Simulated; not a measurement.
Reaction: SiH4 (SMILES [SiH4]) → SiH4 (parent SMILES [SiH4], triplet)
Each species at its own B3LYP-D3(BJ)/def2-TZVP minimum.

Property: adiabatic triplet-singlet gap (0 K, harmonic B3LYP-D3(BJ) zero-point energies), in kcal/mol. Open shells are spin-unrestricted; no spin-orbit coupling. CBS(X,Y): correlation extrapolated as X^-3, Hartree-Fock from the larger set (Q,5: extrapolated as (X+1)exp(-9√X)). A bracket is a step between two methods taken in the basis named. Functionals run without relativity, which enters their misses. Double hybrids freeze cores in their MP2 part. '+ core + X2C': CCSD(T) terms for core correlation (cc-pwCVTZ, 1s frozen past Ne) and scalar relativity (cc-pVTZ-DK). The UHF reference of H4Si (parent SMILES [SiH4], triplet) is spin-contaminated (<S^2> up to 0.04 over the pure value in the sets run). The spin of H4Si (parent SMILES [SiH4], triplet) was assumed, and the state is the lowest solution found at its geometry. This triplet is only a local minimum: separated SiH3 + H lie lower in energy, so the gap is that of a metastable structure.

CCSD(T)/CBS(cc-pV(Q+d)Z,cc-pV(5+d)Z) + [CCSDT(Q) - CCSD(T)]/cc-pV(T+d)Z + [CCSDTQ - CCSDT(Q)]/cc-pV(D+d)Z + core + X2C gives 101.7 kcal/mol.

**Question.** How far off this value is PBE/def2-TZVPD, in which direction, and which of these levels come nearer: B3LYP/def2-TZVPD, wB97M-V/def2-TZVPD, B2PLYP/def2-TZVPD, CCSD(T)/CBS(cc-pV(Q+d)Z,cc-pV(5+d)Z) + core + X2C?

**Answer.** PBE gives 87.8 kcal/mol, 13.9 kcal/mol below it. Differences of the others: B3LYP/def2-TZVPD -5.7; wB97M-V/def2-TZVPD 0.0; B2PLYP/def2-TZVPD -2.1; CCSD(T)/CBS(cc-pV(Q+d)Z,cc-pV(5+d)Z) + core + X2C 0.4 kcal/mol. Nearer than PBE: B3LYP/def2-TZVPD, wB97M-V/def2-TZVPD, B2PLYP/def2-TZVPD, CCSD(T)/CBS(cc-pV(Q+d)Z,cc-pV(5+d)Z) + core + X2C.
